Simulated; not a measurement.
The multiplicity was assumed; other spin states weren't computed.

# CuH18N6 (charge +2) (charge 2, multiplicity 2)

The numbers are results of PBE0-D3(BJ)/def2-TZVP // PBE-D3(BJ)/def2-SVP run with an electronic-structure code, not measurements.

- highest occupied spin orbital = -14.96 eV
- charge on the central atom (Mulliken) = 0.41 e
- total energy = -1978.9610 Ha
- cost = about 2.2 core-minutes (a rough figure)

```xyz
25

Cu    -0.0129     0.0014    -0.0054
N      2.4996    -0.0118     0.0529
H      2.9348     0.8374     0.4494
H      2.9094    -0.7712     0.6214
H      2.9836    -0.1170    -0.8539
N      0.0657     2.1097    -0.0383
H      0.3959     2.5346     0.8426
H      0.7092     2.4669    -0.7622
H     -0.8476     2.5513    -0.2310
N     -0.0731     0.0234     2.1010
H      0.8601     0.1318     2.5290
H     -0.6479     0.7929     2.4787
H     -0.4725    -0.8318     2.5182
N     -2.5001    -0.0139     0.0144
H     -2.9498     0.8549     0.3471
H     -2.9553    -0.1766    -0.8987
H     -2.9228    -0.7376     0.6188
N      0.0585    -2.1065    -0.0197
H      0.4250    -2.5222     0.8508
H     -0.8648    -2.5442    -0.1678
H      0.6686    -2.4766    -0.7653
N     -0.0580     0.0002    -2.1143
H      0.8817     0.0403    -2.5399
H     -0.5097    -0.8354    -2.5181
H     -0.5773     0.7996    -2.5100
```
Charge +2, spin multiplicity 2.
